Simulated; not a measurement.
Results of HSE06 (PAW) for diamond-structure Si.

A slab of the unreconstructed (110) face, relaxed within its symmetry so that the two outermost atoms of each face stay at equal height (no buckling, which could lower the energy), has 16 atoms, two equal faces of 20.923 Å² each and an energy of -10175.3566 eV. A bulk cell of 4 atoms with the same orientation and in-plane k mesh has -2545.1498 eV. Energies are extrapolated to zero smearing.

Run with plane-wave cutoff 500 eV, 4×6×1 k mesh (along the axes of the cell as run), gaussian smearing 0.02 eV, scalar-relativistic PAW data made under PBE.

Worked out: γ = (E_slab − N E_bulk per atom)/2A = [-10175.3566 − 16 × (-2545.1498/4)]/(2 × 20.923) = 0.1253 eV/Å². With 16.022 J/m² per eV/Å² this is 2.01 J/m², or 2.62 eV per surface cell and face.

Note: the run warned that the count of filled bands differs between k points; the run warned that its SCF threshold was loose for the stress; the run warned that its exchange threshold was loose for the stress.
